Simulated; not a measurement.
# U-r2SCAN/3-21G run of AlO (oxoaluminum)

What is the energy change on altering one bond length of AlO (oxoaluminum) at U-r2SCAN/3-21G? 

The results are computed with an electronic-structure code.

74 further runs of the same task are left out: 3 that didn't finish, 71 set aside as unsound or not needed.

## 1. The molecule

AlO: 2 atoms, total charge 0, spin state doublet. As SMILES, `[O]=[Al]`. Geometry: a GFN2-xTB relaxation, a rough one for these elements and not checked as a minimum.

Bond lengths: O1–Al2 1.570 Å.

## 2. The energy at U-r2SCAN/3-21G

Input file in.yaml:

```yaml
crystal:
  periodic: [false, false, false]
  atoms:
    - {symbol: O, position_ang: [0.000000, 0.000000, 0.000000]}
    - {symbol: Al, position_ang: [0.000000, 0.000000, 1.570050]}
basis:
  gaussian: {orbitals: 3-21G.json}
hamiltonian: {xc: r2scan}
accuracy: high
magnetization: {spin_polarized: true, initial_magnetization: 1}
```

The basis set 3-21G is read from a file made from the Basis Set Exchange's data (not shown).

Run with:

```console
$ dft run in.yaml --threads 1 --pin off --max-ram 2610MiB --events-out events.jsonl --progress --plain --runs-dir runs
```

The log of the run:

```text
Warning: RAYON_NUM_THREADS=1 ignored (pool sized by the plan → 1); use --threads N
Functional definition: r2SCAN
  name "r2SCAN"
  parameter k0 = 0.174
  parameter k1 = 0.065
  parameter a1 = 4.9479
  exchange = r2scan_x(k0 = k0, k1 = k1, a1 = a1)
  correlation = r2scan_c
411 factors; integrals over basis functions are off by at most 4.9e-9 eV
mean field evaluation 1: about -8581.7005 eV, gradient 4.9e1 eV
mean field evaluation 2: about -8406.0592 eV, gradient 1.3e2 eV
mean field evaluation 4: about -8591.6988 eV, gradient 1.2e1 eV
mean field evaluation 8: about -8592.4622 eV, gradient 2.5e-1 eV
mean field evaluation 16: about -8592.4597 eV, gradient 2.7e-5 eV
mean field evaluation 32: about -8591.0711 eV, gradient 1.4e-3 eV
mean field -8592.45966914 eV, -315.7670686624 hartree, gradient 7.7e-9 eV, S^2 0.755584; 4 other end points of the search recorded, 0 dependent functions left out
reference -8592.45967316 eV, -315.7670688104 hartree; 11, 10 occupied and 11, 12 virtual orbitals, 411 factors
Total energy: -8592.45967316 eV, -315.7670688104 hartree
```

It took 1.8 s on 1 thread of AMD EPYC 9R45 (Zen 5), shared host; peak memory 0.19 GiB.

## 3. The distorted shape

Input file in.yaml:

```yaml
crystal:
  periodic: [false, false, false]
  atoms:
    - {symbol: O, position_ang: [0.000000, 0.000000, -0.392550]}
    - {symbol: Al, position_ang: [0.000000, 0.000000, 1.570050]}
basis:
  gaussian: {orbitals: 3-21G.json}
magnetization: {spin_polarized: true, initial_magnetization: 1}
hamiltonian: {xc: r2scan}
accuracy: high
```

The basis set 3-21G is read from a file made from the Basis Set Exchange's data (not shown).

Run with:

```console
$ dft run in.yaml --threads 1 --pin off --max-ram 2610MiB --events-out events.jsonl --progress --plain --runs-dir runs
```

The log of the run (excerpt; [...] marks lines left out):

```text
Warning: RAYON_NUM_THREADS=1 ignored (pool sized by the plan → 1); use --threads N
[... 7 set-up lines as earlier in the session ...]
403 factors; integrals over basis functions are off by at most 5.6e-9 eV
mean field evaluation 1: about -8578.9197 eV, gradient 4.9e1 eV
mean field evaluation 2: about -8397.6739 eV, gradient 1.2e2 eV
mean field evaluation 4: about -8586.7355 eV, gradient 3.2e1 eV
mean field evaluation 8: about -8588.1777 eV, gradient 2.7e1 eV
mean field evaluation 16: about -8591.8544 eV, gradient 3.2e-1 eV
mean field evaluation 32: about -8591.9022 eV, gradient 4.8e-6 eV
mean field evaluation 64: about -8591.9019 eV, gradient 7.4e-6 eV
mean field evaluation 96: about -8591.9020 eV, gradient 8.9e-2 eV
mean field -8591.90220802 eV, -315.7465823442 hartree, gradient 5.8e-8 eV, S^2 0.770026; 9 other end points of the search recorded, 0 dependent functions left out
reference -8591.90221131 eV, -315.7465824652 hartree; 11, 10 occupied and 11, 12 virtual orbitals, 403 factors
Total energy: -8591.90221131 eV, -315.7465824652 hartree
```

Wall time 6.6 s (1 thread of AMD EPYC 9R45 (Zen 5), shared host); peak memory 0.19 GiB.

## 4. Results

Level: U-r2SCAN/3-21G.

| quantity | value |
| --- | --- |
| first shape: total energy | -315.76707 Eh |
| first shape: ⟨S²⟩ | 0.756 |
| distorted shape: total energy | -315.74658 Eh |
| distorted shape: ⟨S²⟩ | 0.770 |
| energy change with the O1–Al2 bond stretched from 1.570 to 1.963 Å | 0.557 eV |

In words: With the O1–Al2 bond stretched from 1.570 to 1.963 Å the energy rises by 0.56 eV (53.8 kJ/mol). The first shape isn't relaxed at this level, so the change isn't measured from a minimum.
